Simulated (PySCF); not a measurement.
# SiO2 (SMILES O=[Si]=O) at 3 levels

Wanted: a comparison of 3 runs (PBE0/STO-6G, wB97X-V/STO-6G, FCI/STO-6G) of SiO2. 

The results are computed with PySCF 2.14.0.

4 further runs of the same task are left out: 2 that didn't finish, 2 set aside as unsound or not needed.

### Step 1. The structure to begin with

The species is SiO2 (3 atoms), meant as a singlet with charge 0. As SMILES, `O=[Si]=O`. One bond was lengthened or shortened from a relaxed shape.

Bond lengths: O1–Si2 1.789 Å, Si2–O3 1.491 Å. Angles: O1–Si2–O3 179.9°.

### Step 2. The energy at PBE0/STO-6G (run 1)

File job.py:

```python
from pyscf import gto, dft

mol = gto.M(
    atom='''
O      1.567741     2.760217     1.165041
Si    -0.001380     0.000831    -0.000302
O     -1.304875    -2.301195    -0.970526
''',
    unit='bohr',
    basis='sto-6g',
    max_memory=1860,
    verbose=3,
    charge=0,
    spin=0,
)

mf = dft.RKS(mol)
mf.xc = 'pbe0'
mf.conv_tol = 1e-10
mf.grids.level = 5
mf.kernel()
if not mf.converged:
    mf = mf.newton().run(mf.mo_coeff, mf.mo_occ)

etot = mf.e_tot
print('E(%s) = %.9f' % ('PBE0', etot))
```

Command:

```
$ OMP_NUM_THREADS=1 python job.py
```

Standard output:

```text
converged SCF energy = -437.83090845974
E(PBE0) = -437.830908460
```

Wall time 3.3 s (1 thread of Arm Neoverse V1, shared host); peak memory 0.19 GiB.

### Step 3. A single-point energy at wB97X-V/STO-6G (run 2)

File input.py:

```python
from pyscf import gto, dft

system = gto.M(
    atom='O 0.829613 1.460644 0.616513; Si -0.000730 0.000440 -0.000160; O -0.690510 -1.217740 -0.513580',
    max_memory=1860,
    verbose=4,
    basis='sto-6g',
)

ks = dft.RKS(system, xc='wb97x-v')
ks.nlcgrids.level = 1
ks.conv_tol = 1e-10
ks.grids.level = 5
ks.kernel()
if not ks.converged:
    ks = ks.newton().run(ks.mo_coeff, ks.mo_occ)

etot = ks.e_tot
print('Final energy', etot)
```

Command:

```
$ OMP_NUM_THREADS=1 python input.py
```

Standard output:

```text
PySCF version 2.14.0

[... 84 lines left out ...]
converged SCF energy = -437.991821274633
Final energy -437.9918212746335
```

Run time: 17 s. Hardware: 1 thread of Arm Neoverse V1, shared host; peak memory 0.19 GiB.

### Step 4. The energy at FCI/STO-6G (run 3)

File job.py:

```python
from pyscf import gto, mcscf
from pyscf import fci

mol = gto.M(
    atom='''
O      0.829613     1.460644     0.616513
Si    -0.000730     0.000440    -0.000160
O     -0.690510    -1.217740    -0.513580
''',
    spin=0,
    basis='sto-6g',
    verbose=3,
    max_memory=1860,
)

myscf = mol.RHF()
myscf.conv_tol = 1e-10
myscf.kernel()
if not myscf.converged:
    myscf = myscf.newton().run(myscf.mo_coeff, myscf.mo_occ)

cas = mcscf.CASCI(myscf, myscf.mo_coeff.shape[-1] - 7, (mol.nelec[0] - 7, mol.nelec[1] - 7))  # full CI above the frozen core
cas.fcisolver = fci.direct_spin0.FCI(mol)  # even spin states alone
cas.kernel()
print('<S^2> = %.4f' % cas.fcisolver.spin_square(cas.ci, cas.ncas, cas.nelecas)[0])
e_final = cas.e_tot
print('E = %.10f Eh' % e_final)
```

Command:

```
$ OMP_NUM_THREADS=1 python job.py
```

Standard output:

```text
converged SCF energy = -436.821903654805
CASCI E = -437.048921575710  E(CI) = -56.0511136678855  S^2 = 0.0000000
<S^2> = 0.0000
E = -437.0489215757 Eh
```

Run time: 6.6 s. Hardware: 1 thread of Arm Neoverse V1, shared host; peak memory 0.17 GiB.

### Step 5. The series

```tsv
run	level	nlc grid	integration grid	energy (Eh)	dipole moment (D) of the reference	HOMO energy (eV)	LUMO energy (eV)	wall time
1	PBE0/STO-6G	–	5	-437.830908	0.43	-3.46	1.88	3.3 s
2	wB97X-V/STO-6G	1	5	-437.991821	0.49	-5.58	4.45	17 s
3	FCI/STO-6G	–	–	-437.048922	0.36	-7.94	7.02	6.6 s
```

### Step 6. What came out

| quantity | value |
| --- | --- |
| run 3: total energy | -437.04892 Eh |
| run 3: dipole moment (Hartree–Fock density) | 0.36 D |
| run 3: HOMO energy (Hartree–Fock orbitals) | -7.94 eV |
| run 3: LUMO energy (Hartree–Fock orbitals) | 7.02 eV |
| run 3: HOMO–LUMO gap (Hartree–Fock orbitals) | 14.96 eV |
| run 3: correlation energy (7 core orbitals frozen) | -227.0 mEh |

**Reading.** Totals of different functionals can't be ranked against each other. In runs 1, 2, 3 the basis is minimal, so the values are rough. All runs together took 27 s, the longest 17 s.
